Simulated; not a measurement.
`C#COCF` → `C#CO` + `[CH]F`  (formal loss of a carbene)

Calculated with an electronic-structure code (gas phase, PBE0-D4/def2-TZVP geometries, no zero-point term in ΔE). CCSD(T)/CBS is the MP2 limit (def2-TZVPP, def2-QZVPP) plus CCSD(T) − MP2 in def2-TZVPP, frozen cores. This one scheme is used for every species. Functionals use def2-TZVPP. One conformer a species, not always the lowest.

`C#COCF`:

```xyz
8

C     0.453   -2.012    0.383
C    -0.171   -0.989    0.357
O    -0.858    0.109    0.336
C    -0.174    1.198   -0.269
F    -1.015    2.243   -0.207
H     0.990   -2.928    0.416
H     0.734    1.420    0.299
H     0.040    0.958   -1.315
```

`C#CO`:

Cartesian coordinates in Å:
```
C 0.812 -0.721 0.245
C -0.067 -0.015 -0.161
O -1.017 0.714 -0.669
H 1.590 -1.344 0.610
H -1.318 1.366 -0.025
```

`[CH]F`:

Z-matrix (Å, degrees):
```
C
F 1 1.301
H 1 1.126 2 102.3
```

Is it downhill or uphill in electronic energy at CCSD(T)/CBS, and by how much? (Best estimate.)

The calculation gave: Uphill: ΔE = +81.8 kcal/mol.

What do these levels give: revPBE-D4, r2SCAN-D4, BHLYP-D4, CAM-B3LYP-D4, ωB97X-V, CAM-B3LYP, HF/def2-SVP, HF/def2-TZVPP, CCSD/def2-TZVPP, CCSD(T)/def2-TZVPP, MP2/def2-QZVPP, SCS-MP2/def2-QZVPP? (Best estimate.)

The program gave: revPBE-D4 83.1, r2SCAN-D4 87.7, BHLYP-D4 84.1, CAM-B3LYP-D4 84.8, ωB97X-V 84.1, CAM-B3LYP 83.8, HF/def2-SVP 77.8, HF/def2-TZVPP 74.3, CCSD/def2-TZVPP 80.6, CCSD(T)/def2-TZVPP 81.2, MP2/def2-QZVPP 87.6, SCS-MP2/def2-QZVPP 83.9 kcal/mol.

Largest T1 diagnostic among the species: 0.018.

From PBE to PBE0 (25 % exact exchange), in def2-TZVPP and without D4, ΔE moves by +2.0 kcal/mol. The D4 term adds +1.9 kcal/mol with B3LYP and +1.0 kcal/mol with PBE0; it sums over pairs of atoms, weighted by their polarisabilities, and B3LYP, whose exchange is more repulsive, gets the larger term.

B3LYP here is the variant with VWN-RPA as its local correlation; programs differ in this.

Wall times of runs on species here (3 to 8 atoms): CCSD(T)/def2-SVP single point (3 runs), 0.3 to 4.3 s each on 2 to 4 threads; CAM-B3LYP-D4/def2-TZVPP single point (3 runs), 0.55 to 3.2 s each on 2 to 4 threads; PBE-D4/def2-TZVPP single point (3 runs), 0.5 to 2.3 s each on 2 to 4 threads; wB97X-V/def2-TZVPP single point (3 runs), 1.1 to 7.5 s each on 2 to 4 threads; PBE0-D4/def2-TZVP relaxation (3 runs), 3.5 to 28 s each on 2 to 4 threads; MP2/def2-QZVPP single point, 21 s on 2 threads. The processor was Arm Neoverse V2 (where recorded). Some hosts were shared, so the times are rough. The program was a development build.
